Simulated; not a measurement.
The gradient vanishes at this geometry of H3Si (charge +1), reached from a start meant as [H3Si]+.

```xyz
4

Si    -0.2199     0.3293     0.7124
H     -0.6277     1.4169    -0.2296
H      0.8130    -0.6945    -0.2038
H      0.0345    -1.0516    -0.2790
```
Charge +1, spin multiplicity 3.

Q: A frequency calculation with B3LYP (VWN5)/def2-TZVP, unrestricted follows. What does it show?

A: Minimum, but of a side-on complex of H₂ with HSi⁺: two of the starting Si–H bonds have given way to an H–H bond. Modes (cm⁻¹): 653, 802, 887, 1379, 2082, 2763. At this level the state lies 69.3 kcal/mol above the end found at multiplicity 1, the planar (D3h) silyl cation. At this point <S²> = 2.00.
